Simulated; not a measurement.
**How the surface energy of the (110) face (lowest termination tried) of rock-salt TiC moves with the method**

No measured value is used here.

```
level (code)     value (J/m²)
---------------  ------------
PBE             3.63
PBEsol             …
r²SCAN          3.90
```

Question: Some entries are withheld; supply them.

Answer: 
- PBEsol, value (J/m²): 4.01

Computed faces are unreconstructed. Each level is taken at its own relaxed cell. The program's density-functional and Hartree–Fock values are scalar-relativistic unless marked +SOC, with PAW data made under PBE.
